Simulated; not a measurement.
Job for the program: R-B97M-V/def2-TZVPPD on H2O (SMILES O). Files ending in .json are basis or fitting sets from the Basis Set Exchange.

Input:
```yaml
crystal:
  periodic: [false, false, false]
  atoms:
    - {symbol: O, position_ang: [-0.14302315, 0.06523241, -0.65726024]}
    - {symbol: H, position_ang: [0.79134065, -0.06066031, -0.84779530]}
    - {symbol: H, position_ang: [-0.20066002, 0.07223200, 0.30790929]}
basis:
  gaussian:
    orbitals: def2-TZVPPD.json
hamiltonian:
  xc: {name: B97M-V}
scf: {lower_state_search: off}
```

### Question
What total energy does the run end on?

### Answer
-76.4390 hartree.
